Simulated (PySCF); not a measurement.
## `[H]/P=C(/C)CC`, C4H9P

Cartesian coordinates in Å; atom numbers follow the order of the lines, from 1:
```xyz
14

C    -1.2631   -1.1007   -0.3347
C    -0.8060    0.1552    0.4053
C     0.5214    0.6799   -0.0576
C     0.7414    0.7506   -1.5357
P     1.7491    1.2041    0.9666
H    -2.1779   -1.4792    0.1161
H    -0.5033   -1.8770   -0.2714
H    -1.4622   -0.8900   -1.3820
H    -1.5567    0.9399    0.2512
H    -0.7688   -0.0517    1.4778
H    -0.0847    1.2689   -2.0237
H     0.8026   -0.2514   -1.9611
H     1.6683    1.2743   -1.7619
H     1.0912    0.9293    2.1756
```

Method used: GIAO B3LYP/pcSseg-1 magnetisability, rotational g tensor and spin-rotation constants, non-relativistic, gas phase (PySCF). Geometry: GFN2-xTB, dihedral held. The dihedral C1–C2–C3–C4 is held at 45°.

Q: What are the magnetisability and the molar susceptibility?

A: Isotropic -977 × 10⁻³⁰ J/T², or -58.9 × 10⁻⁶ cm³/mol; principal values -1100, -951, -881 × 10⁻³⁰ J/T², anisotropy 193 × 10⁻³⁰ J/T² (root of half the summed squared differences of the principal values). The susceptibility is in cgs units.

Q: Split it along the inertial axes a, b, c into diamagnetic and paramagnetic parts about the centre of mass, with the quadrupole moment.

A: 
```
axis  χ (10⁻⁶ cm³/mol)  diamagnetic (10⁻⁶ cm³/mol)  paramagnetic (10⁻⁶ cm³/mol)  summed x² of all electrons (Å²)  quadrupole Θ (D Å)
   a             -58.0                      -287.5                        229.5                            118.2               -3.26
   b             -53.5                      -572.7                        519.2                             51.0               +3.40
   c             -65.0                      -718.0                        653.0                             16.8               -0.14
```
Anisotropies 2χaa − χbb − χcc = +2.6 and 2χbb − χaa − χcc = +16.0 × 10⁻⁶ cm³/mol. Θ is traceless in Buckingham's convention.

Q: And the rotational g tensor?

A: 
```
axis  rotational constant (GHz)        g  nuclear part  electronic part
   a                     6.6596  -0.0404        0.6776          -0.7180
   b                     2.4756  -0.0248        0.5790          -0.6038
   c                     1.9500  -0.0070        0.5911          -0.5982
```
Asymmetric top; isotopes 12C, 1H, 31P; no vibrational averaging.

Cost: the PySCF run behind this (14 atoms in its input) took 14 s of wall time on one thread of Arm Neoverse V1, with a peak memory of 0.7 GiB. The host was shared with other jobs, which can slow a run.
